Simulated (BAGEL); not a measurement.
# HF/pcseg-1 (DC, density fitting with svp-jkfit) run of H2O3 (trioxidane)

What is the energy change on altering one bond length of H2O3 (trioxidane) at HF/pcseg-1 (DC, density fitting with svp-jkfit)? 

The results are computed with BAGEL 1.2.2.

2 further runs of the same task are left out: 2 that didn't finish.

## 1. Starting point

H2O3 has 5 atoms, charge 0, and is taken as a singlet. As SMILES, `OOO`. Geometry: relaxed at GFN2-xTB. This is a higher conformer, about 11 kJ/mol above the lowest found by a separate search.

Bond lengths: O1–O2 1.390 Å, O2–O3 1.391 Å, O1–H4 0.972 Å, O3–H5 0.972 Å. Angles: O1–O2–O3 110.7°, O2–O1–H4 106.7°, O2–O3–H5 106.5°.

## 2. The energy at HF/pcseg-1 (DC, density fitting with svp-jkfit)

The input, input.json:

```json
{ "bagel": [

{
  "title": "molecule",
  "basis": "pcseg-1.json",
  "df_basis": "svp-jkfit",
  "angstrom": true,
  "geometry": [
    { "atom": "O", "xyz": [      -0.984020,      -0.692710,      -0.137760 ] },
    { "atom": "O", "xyz": [      -0.127030,      -0.049090,       0.747210 ] },
    { "atom": "O", "xyz": [       1.176430,      -0.056790,       0.262120 ] },
    { "atom": "H", "xyz": [      -1.378730,      -0.001520,      -0.695970 ] },
    { "atom": "H", "xyz": [       1.313340,       0.800110,      -0.175600 ] }
  ]
},

{ "title": "hf" },

{ "title": "dhf", "gaunt": false, "breit": false }

]}
```

The basis set pcseg-1 is read from a file made from the Basis Set Exchange's data (not shown).

The run is started by

```sh
$ BAGEL_NUM_THREADS=1 BAGEL input.json > input.out
```

Log:

```text
* using 1 threads per process

  ===============================================================
  ===============================================================

  *** Geometry ***

  { "atom" : "O", "xyz" : [     -1.859528,     -1.309032,     -0.260329 ] },
  { "atom" : "O", "xyz" : [     -0.240052,     -0.092767,      1.412022 ] },
  { "atom" : "O", "xyz" : [      2.223131,     -0.107318,      0.495335 ] },
  { "atom" : "H", "xyz" : [     -2.605422,     -0.002872,     -1.315193 ] },
  { "atom" : "H", "xyz" : [      2.481853,      1.511989,     -0.331836 ] },

  Number of auxiliary basis functions:      267

  Since a DF basis is specified, we compute 2- and 3-index integrals:
    o Being stored without compression. Storage requirement is 0.006 GB

  Number of basis functions:       52
  Number of electrons      :       26

    * METHOD: MOLECULE                             0.06

  *** RHF ***

  === Nuclear Repulsion ===
    79.9473259032

      * DIIS with orbital gradients will be used.

  === RHF iteration (pcseg-1.json) ===
      0       -225.34093671          0.02404323           0.01
      1       -225.42935738          0.01423592           0.01
      2       -225.46516144          0.00260819           0.01
      3       -225.46696159          0.00104481           0.01
      4       -225.46731697          0.00026811           0.01
      5       -225.46737065          0.00009469           0.01
      6       -225.46737869          0.00002768           0.01
      7       -225.46737939          0.00000742           0.01
      8       -225.46737943          0.00000305           0.01
      9       -225.46737943          0.00000186           0.01
     10       -225.46737943          0.00000066           0.01
     11       -225.46737943          0.00000026           0.01
     12       -225.46737943          0.00000006           0.01
     13       -225.46737943          0.00000003           0.01
     14       -225.46737943          0.00000002           0.01
     15       -225.46737943          0.00000001           0.01
    * SCF iteration converged.

    * Permanent dipole moment:
           (    0.167321,    -1.137129,     0.853612) a.u.

    * METHOD: HF                                   0.19

  *** Geometry (Relativistic) ***

  *** Dirac HF ***

  === Nuclear Repulsion ===
    79.9473259032

      * DIIS with orbital gradients will be used.

  === Dirac RHF iteration (pcseg-1.json, RKB) ===
      0       -225.63216057          0.00006873           0.85
      1       -225.63216143          0.00000853           0.89
      2       -225.63216226          0.00000442           0.88
      3       -225.63216248          0.00000208           0.92
      4       -225.63216261          0.00000065           0.92
      5       -225.63216262          0.00000036           0.95
      6       -225.63216262          0.00000008           0.94
      7       -225.63216262          0.00000004           0.94
      8       -225.63216262          0.00000001           0.91
    * SCF iteration converged.

    * Permanent dipole moment: Dirac Hartree-Fock
           (    0.167123,    -1.135361,     0.851986) a.u.

    * METHOD: DHF                                  9.40

  ===============================================================
```

Wall time 9.9 s (1 thread of Arm Neoverse V1, shared host); peak memory 0.21 GiB.

## 3. The distorted shape

The input, calc.json:

```json
{ "bagel": [

{
  "title": "molecule",
  "basis": "pcseg-1.json",
  "df_basis": "svp-jkfit",
  "angstrom": true,
  "geometry": [
    { "atom": "O", "xyz": [      -0.898309,      -0.628339,      -0.049251 ] },
    { "atom": "O", "xyz": [      -0.127030,      -0.049090,       0.747210 ] },
    { "atom": "O", "xyz": [       1.176430,      -0.056790,       0.262120 ] },
    { "atom": "H", "xyz": [      -1.293019,       0.062851,      -0.607461 ] },
    { "atom": "H", "xyz": [       1.313340,       0.800110,      -0.175600 ] }
  ]
},

{
  "title": "hf"
},

{
  "title": "dhf",
  "gaunt": false,
  "breit": false
}

]}
```

The basis set pcseg-1 is read from a file made from the Basis Set Exchange's data (not shown).

The run is started by

```sh
$ BAGEL_NUM_THREADS=1 BAGEL calc.json > calc.out
```

Log:

```text
* using 1 threads per process

  ===============================================================
  ===============================================================

  *** Geometry ***

  { "atom" : "O", "xyz" : [     -1.697558,     -1.187389,     -0.093071 ] },
  { "atom" : "O", "xyz" : [     -0.240052,     -0.092767,      1.412022 ] },
  { "atom" : "O", "xyz" : [      2.223131,     -0.107318,      0.495335 ] },
  { "atom" : "H", "xyz" : [     -2.443452,      0.118771,     -1.147935 ] },
  { "atom" : "H", "xyz" : [      2.481853,      1.511989,     -0.331836 ] },

  Number of auxiliary basis functions:      267

  Since a DF basis is specified, we compute 2- and 3-index integrals:
    o Being stored without compression. Storage requirement is 0.006 GB

  Number of basis functions:       52
  Number of electrons      :       26

    * METHOD: MOLECULE                             0.06

  *** RHF ***

  === Nuclear Repulsion ===
    83.7054344444

      * DIIS with orbital gradients will be used.

  === RHF iteration (pcseg-1.json) ===
      0       -225.32907410          0.02378609           0.01
      1       -225.42311660          0.01318109           0.01
      2       -225.45424413          0.00231944           0.01
      3       -225.45569370          0.00097783           0.01
      4       -225.45595622          0.00024975           0.01
      5       -225.45599604          0.00008882           0.01
      6       -225.45600160          0.00003073           0.01
      7       -225.45600214          0.00001571           0.01
      8       -225.45600223          0.00000441           0.01
      9       -225.45600223          0.00000263           0.01
     10       -225.45600223          0.00000085           0.01
     11       -225.45600224          0.00000041           0.01
     12       -225.45600224          0.00000018           0.01
     13       -225.45600224          0.00000008           0.01
     14       -225.45600224          0.00000004           0.01
     15       -225.45600224          0.00000002           0.01
     16       -225.45600224          0.00000001           0.01
    * SCF iteration converged.

    * Permanent dipole moment:
           (    0.252651,    -1.102367,     0.838616) a.u.

    * METHOD: HF                                   0.21

  *** Geometry (Relativistic) ***

  *** Dirac HF ***

  === Nuclear Repulsion ===
    83.7054344444

      * DIIS with orbital gradients will be used.

  === Dirac RHF iteration (pcseg-1.json, RKB) ===
      0       -225.62074478          0.00006880           0.86
      1       -225.62074554          0.00000862           0.90
imaginary part of energy is nonzero!! Perhaps Fock is not Hermite for some reasons 2.055492809e-12
      2       -225.62074629          0.00000437           0.92
      3       -225.62074648          0.00000182           0.92
      4       -225.62074657          0.00000047           0.95
      5       -225.62074658          0.00000028           0.93
      6       -225.62074658          0.00000008           0.93
      7       -225.62074658          0.00000004           0.95
      8       -225.62074658          0.00000002           0.92
      9       -225.62074658          0.00000000           0.90
    * SCF iteration converged.

    * Permanent dipole moment: Dirac Hartree-Fock
           (    0.252732,    -1.100536,     0.837142) a.u.

    * METHOD: DHF                                 10.40

  ===============================================================
```

Run time: 11 s. Hardware: 1 thread of Arm Neoverse V1, shared host; peak memory 0.21 GiB.

## 4. What came out

At HF/pcseg-1 (DC, density fitting with svp-jkfit):

| quantity | value |
| --- | --- |
| first shape: total energy | -225.63216 Eh |
| first shape: dipole moment | 3.63 D |
| distorted shape: total energy | -225.62075 Eh |
| distorted shape: dipole moment | 3.57 D |
| energy change with the O1–O2 bond shortened from 1.390 to 1.251 Å | 0.311 eV |

In words: With the O1–O2 bond shortened from 1.390 to 1.251 Å the energy rises by 0.31 eV (7.2 kcal/mol). The first shape isn't relaxed at this level, so the change isn't measured from a minimum.
